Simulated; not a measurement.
## Strength of the C–H bond: C3H4 → C3H3 + H

Species: C3H4 (cyclopropene) `C1=CC1`, singlet; C3H3 (cyclopropenyl radical) `[CH]1C=C1`, doublet; H atom, doublet. 

Shapes, held fixed at every level: PBE0-D4/def2-TZVP. Programs: an electronic-structure code. The zero-point and thermal change to 298 K, harmonic and unscaled (PBE0-D4/def2-TZVP), is -29.3 kJ/mol.

| level | kind | ΔH(298 K) (kJ/mol) | less CCSD(T)/CBS estimate | core time (sum over the molecules) |
| --- | --- | --- | --- | --- |
| SPW92/def2-TZVPP | LDA | +447.0 | +26.0 | 3.8 s |
| PBE-D4/def2-TZVPP | GGA | +401.7 | -19.3 | 6.8 s |
| B3LYP-D4/def2-TZVPP | global hybrid | +408.8 | -12.2 | 6.2 s |
| PBE0-D4/def2-TZVPP | global hybrid | +401.8 | -19.2 | 5.4 s |
| MP2/def2-SVP | perturbation theory | +400.9 | -20.1 | – |
| CCSD(T)/def2-TZVPP | coupled cluster or CI | +415.8 | -5.2 | 65 s |
| CCSD(T)/CBS estimate | coupled cluster or CI | +421.0 | 0.0 | 3 min |

The highest level, CCSD(T)/CBS estimate, gives ΔH(298 K) = +421.0 kJ/mol; the levels span +400.9 to +447.0. The column of differences is taken from that level and isn't an error. No measured value is set beside it here. Open shells run unrestricted unless RO is named. The CBS estimate extrapolates MP2 from def2-TZVPP and def2-QZVPP and adds CCSD(T) − MP2 in the triple-zeta set, cores frozen. Core time is wall time times threads, on shared x86 and Arm servers, and rough.

Run times: 20 of the runs behind this (inputs of 6 to 11 atoms) took 0.2 s to 7 min of wall time each (median 1.3 s), on 4 threads of various AMD EPYC, Arm Neoverse and Intel Xeon processors (where recorded). Some hosts were shared, and the program was a development build.
